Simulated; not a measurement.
## Which isomer of CH3BF gives these data?

These gas-phase data were calculated for one isomer of CH3BF at B3LYP-D3(BJ)/def2-SVP (harmonic, unscaled wavenumbers; equilibrium rotational constants with average atomic masses):

```
rotational constants            : 57.5, 9.834, 8.398 GHz
all wavenumbers above 1500 cm⁻¹ : 3143, 2681, 2586
```

Candidates:

(1) `C[B]F`, a doublet
(2) `[CH2]BF`, a doublet
(3) `B[CH]F`, a doublet

Problem. Assign the data to one candidate and say why.

Solution. Candidate (3). The band at 2681 cm⁻¹ lies where the B–H stretch is expected; (1) has no mode between 2350 and 2900 cm⁻¹. 2 modes lie between 2350 and 2900 cm⁻¹, one for each B–H bond, while (2) has 1.

The same quantities for all candidates:

```
     rotational constants (GHz)  wavenumbers above 1500 cm⁻¹  E above the lowest, B3LYP-D3(BJ)/def2-SVP (kcal/mol)
(1)         73.19, 8.546, 8.036             3137, 3081, 3005                                                   7.5
(2)         56.38, 9.455, 8.097             3228, 3129, 2612                                                   0.0
(3)          57.5, 9.834, 8.398             3143, 2681, 2586                                                  46.2
```

Each candidate is one conformer. Open shells are spin-unrestricted. Programs: an electronic-structure code.

Time and hardware: 6 timed runs behind this (inputs of 6 atoms) took 33 s to 2 min of wall time each (median 1.7 min), on one thread of Intel Xeon at 2.5 GHz (Skylake/Cascade Lake). Launch command: `dft run input.yaml --threads 1 --pin off --max-ram 2610MiB --events-out events.jsonl --progress --plain --runs-dir runs`. The hosts were shared, so the times are rough. The program was a development build.
